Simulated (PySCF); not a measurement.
**CF4 (tetrafluoromethane): levels of theory compared**

Aim: a comparison of 6 runs (B3LYP/6-31G*, B2PLYP/aug-cc-pVDZ, B3LYP/aug-cc-pVDZ, r2SCAN/aug-cc-pVDZ, wB97M-V/aug-cc-pVDZ, SCS-MP2/aug-cc-pVDZ) of CF4 (tetrafluoromethane). The job is set up through a Python script.

The results are computed with PySCF 2.14.0.

4 further runs of the same task are left out: 4 set aside as unsound or not needed. Runs told in other sessions of the task aren't counted.

### 1 The molecule

CF4: 5 atoms, total charge 0, spin state singlet. SMILES: `FC(F)(F)F`. The C2–F4 distance was set to 1.713 Å, away from the relaxed value.

Bond lengths: F1–C2 1.318 Å, C2–F3 1.318 Å, C2–F5 1.318 Å. Angles: F1–C2–F3 109.5°, F1–C2–F5 109.5°, F3–C2–F5 109.5°. A long bond or contact: C2–F4 1.713 Å.

### 2 The energy at B3LYP/6-31G(d) (spherical functions) (run 1)

Input file job.py:

```python
from pyscf import gto, dft

mol = gto.M(
    atom='''
F     -0.707905     0.256682     1.276860
C      0.152195     0.216682     0.279060
F      1.299695    -0.269918     0.707460
F     -0.464000    -0.786000    -0.966200
F      0.338795     1.434382    -0.189340
''',
    spin=0,
    max_memory=1860,
    basis='6-31g*',
    verbose=3,
)

mf = dft.RKS(mol)
mf.xc = 'b3lyp'
mf.grids.level = 5
mf.conv_tol = 1e-10
mf.kernel()
if not mf.converged:
    mf = mf.newton().run(mf.mo_coeff, mf.mo_occ)

etot = mf.e_tot
print(f'total energy: {etot:.8f} hartree')
```

On the command line:

```sh
$ OMP_NUM_THREADS=1 python job.py
```

The log of the run:

```text
converged SCF energy = -437.415992332836
total energy: -437.41599233 hartree
```

Wall time 11 s (1 thread of Arm Neoverse V2, shared host); peak memory 0.36 GiB.

### 3 The energy at B2PLYP/aug-cc-pVDZ (run 2)

Input file mol.xyz:

```xyz
5
CF4
F     -0.707905     0.256682     1.276860
C      0.152195     0.216682     0.279060
F      1.299695    -0.269918     0.707460
F     -0.464000    -0.786000    -0.966200
F      0.338795     1.434382    -0.189340
```

Input file job.py:

```python
from pyscf import gto, dft, mp

system = gto.M(
    atom='mol.xyz',
    verbose=3,
    max_memory=1860,
    charge=0,
    basis='aug-cc-pvdz',
)

mf = dft.RKS(system)
mf.xc = '0.53*HF + 0.47*B88, 0.73*LYP'
mf.conv_tol = 1e-10
mf.grids.level = 5
mf.kernel()
if not mf.converged:
    mf = mf.newton().run(mf.mo_coeff, mf.mo_occ)

pt = mp.MP2(mf, frozen=5).run()
e_final = mf.e_tot + 0.27 * pt.e_corr
print('PT2 part  %.8f' % (0.27 * pt.e_corr))
print(f'total energy: {e_final:.8f} hartree')
```

On the command line:

```sh
$ OMP_NUM_THREADS=1 python job.py
```

The log of the run:

```text
converged SCF energy = -436.881339000425
E(RMP2) = -438.051832266235  E_corr = -1.17049326581005
E(SCS-RMP2) = -438.002925277568  E_corr = -1.12158627714361
PT2 part  -0.31603318
total energy: -437.19737218 hartree
```

Wall time 24 s (1 thread of Arm Neoverse V2, shared host); peak memory 0.62 GiB.

Runs 3 to 4 aren't shown in full; the table further down has their settings and results.

### 4 The energy at wB97M-V/aug-cc-pVDZ (run 5)

Input file run.py:

```python
from pyscf import gto, dft

molecule = gto.Mole()
molecule.atom = '''
F     -0.707905     0.256682     1.276860
C      0.152195     0.216682     0.279060
F      1.299695    -0.269918     0.707460
F     -0.464000    -0.786000    -0.966200
F      0.338795     1.434382    -0.189340
'''
molecule.spin = 0
molecule.verbose = 3
molecule.basis = 'aug-cc-pvdz'
molecule.charge = 0
molecule.max_memory = 1860
molecule.build()

calc0 = dft.RKS(molecule)
calc0.xc = 'wb97m-v'
calc0.nlcgrids.level = 1
calc0.grids.level = 5
calc0.conv_tol = 1e-10
calc0.kernel()
if not calc0.converged:
    calc0 = calc0.newton().run(calc0.mo_coeff, calc0.mo_occ)

etot = calc0.e_tot
print('Final energy', etot)
```

On the command line:

```sh
$ OMP_NUM_THREADS=1 python run.py
```

The log of the run:

```text
converged SCF energy = -437.398699208714
Final energy -437.39869920871365
```

Run time: 89 s. Hardware: 1 thread of Arm Neoverse V2, shared host; peak memory 0.68 GiB.

### 5 The energy at SCS-MP2/aug-cc-pVDZ (run 6)

Input file job.py:

```python
from pyscf import gto, scf, mp

molecule = gto.Mole()
molecule.atom = '''
F     -1.337747     0.485059     2.412916
C      0.287607     0.409470     0.527347
F      2.456068    -0.510071     1.336906
F     -0.876833    -1.485325    -1.825853
F      0.640230     2.710589    -0.357801
'''
molecule.max_memory = 1860
molecule.basis = 'aug-cc-pvdz'
molecule.spin = 0
molecule.unit = 'bohr'
molecule.verbose = 3
molecule.build()

myscf = scf.RHF(molecule)
myscf.conv_tol = 1e-10
myscf.kernel()
if not myscf.converged:
    myscf = myscf.newton().run(myscf.mo_coeff, myscf.mo_occ)

pt = mp.MP2(myscf, frozen=5).run()
e_final = myscf.e_tot + 1.2 * pt.e_corr_os + pt.e_corr_ss / 3
print(f'total energy: {e_final:.8f} hartree')
```

On the command line:

```sh
$ OMP_NUM_THREADS=1 python job.py
```

The log of the run:

```text
converged SCF energy = -435.615527829031
E(RMP2) = -436.58119533656  E_corr = -0.965667507528559
E(SCS-RMP2) = -436.542079618367  E_corr = -0.92655178933541
total energy: -436.54207962 hartree
```

It took 3.6 s on 1 thread of Arm Neoverse V2, shared host; peak memory 0.37 GiB.

### 6 Overview of the runs

```csv
run,level,frozen core orbitals,nlc grid,energy (Eh),dipole moment (D) of the reference,HOMO energy (eV),LUMO energy (eV),wall time
1,B3LYP/6-31G* (spherical functions),–,–,-437.415992,1.56,-10.35,-1.37,11 s
2,B2PLYP/aug-cc-pVDZ,5,–,-437.197372,1.72,-13.85,-0.36,24 s
3,B3LYP/aug-cc-pVDZ,–,–,-437.493589,1.71,-11.24,-2.37,20 s
4,r2SCAN/aug-cc-pVDZ,–,–,-437.318553,1.74,-9.82,-2.90,42 s
5,wB97M-V/aug-cc-pVDZ,–,1,-437.398699,1.74,-14.17,0.23,89 s
6,SCS-MP2/aug-cc-pVDZ,5,–,-436.542080,1.78,-17.09,1.83,3.6 s
```

### 7 Results

```
                                          quantity          value
                               run 6: total energy  -436.54208 Eh
       run 6: dipole moment (Hartree–Fock density)         1.78 D
        run 6: HOMO energy (Hartree–Fock orbitals)      -17.09 eV
        run 6: LUMO energy (Hartree–Fock orbitals)        1.83 eV
      run 6: HOMO–LUMO gap (Hartree–Fock orbitals)       18.92 eV
run 6: correlation energy (5 core orbitals frozen)     -926.6 mEh
```

In words: Over runs 1, 2, 3, 4, 5 the dipole moment (its size) runs from 1.56 D (B3LYP/6-31G*) to 1.74 D (r2SCAN/aug-cc-pVDZ). The two ends differ in method and basis. Over runs 1, 2, 3, 4, 5 the HOMO–LUMO gap runs from 6.92 eV (r2SCAN/aug-cc-pVDZ) to 14.40 eV (wB97M-V/aug-cc-pVDZ). Totals of different functionals can't be ranked against each other. All runs together took 3.2 min, the longest 89 s.
